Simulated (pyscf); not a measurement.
PySCF, gas phase, ωB97X-D3(BJ)/def2-SVP geometries.

Q: For HO–SiH₂–F + water (H₂O) → HO–SiH(OH)–F + hydrogen (H₂), a four-centre exchange (singlet surface; H–Si, H–O broken, O–Si, H–H formed), PBE/def2-TZVP gives ΔE‡ = 98.4 kJ/mol and ΔE = -98.9 kJ/mol (zero: the separated reactants). In which direction and how far do B3LYP-D3(BJ)/def2-TZVP, M06-2X/def2-TZVP, ωB97M-D3(BJ)/def2-TZVP move these?

A: B3LYP-D3(BJ): ΔE‡ = 119.9 kJ/mol, ΔE = -105.5 kJ/mol; M06-2X: ΔE‡ = 115.4 kJ/mol, ΔE = -117.7 kJ/mol; ωB97M-D3(BJ): ΔE‡ = 116.0 kJ/mol, ΔE = -105.2 kJ/mol. PBE's barrier lies under all of them, by 17.0 to 21.5 kJ/mol. Its reaction energy lies over all of them, by 6.3 to 18.8 kJ/mol. Low barriers are usual for a GGA, whose delocalisation error favours stretched bonds. On the reactant side the descent ends in a complex (not fully relaxed), 17.7 kJ/mol under the separated species and 135.9 kJ/mol under the saddle at ωB97X-D3(BJ)/def2-TZVP. The same reactants have a lower path, an identity exchange in which water's OH replaces the OH on silicon and HO–SiH₂–F + H₂O come back (barrier +81.6 kJ/mol at ωB97M-D3(BJ)/def2-TZVP, against +116.0 kJ/mol here). This is the saddle that the search found; another between the same sides may lie lower.
